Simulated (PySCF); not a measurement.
dichloromethane (CH2Cl2), SMILES ClCCl. Atoms are numbered in the order given.

```xyz
5

Cl    -1.4688     0.0000     0.2146
C      0.0000     0.0000    -0.7593
Cl     1.4688     0.0000     0.2146
H      0.0000     0.8970    -1.3708
H      0.0000    -0.8970    -1.3708
```

Geometry: PBE0-D3(BJ)/def2-TZVP.

Calculation: HF/def2-TZVPD run with PySCF.

Mulliken values depend strongly on the basis, most of all with diffuse functions as here. ESP charges are fitted to the potential on shells at 1.4 to 2.0 van der Waals radii. Atomic charges (e):

```csv
atom,IAO,meta-Löwdin,ESP fit,Mulliken
Cl1,-0.08,-0.09,-0.03,-0.27
C2,-0.19,-0.10,-0.53,0.30
Cl3,-0.08,-0.09,-0.03,-0.27
H4,0.18,0.14,0.29,0.12
H5,0.18,0.14,0.29,0.12
```
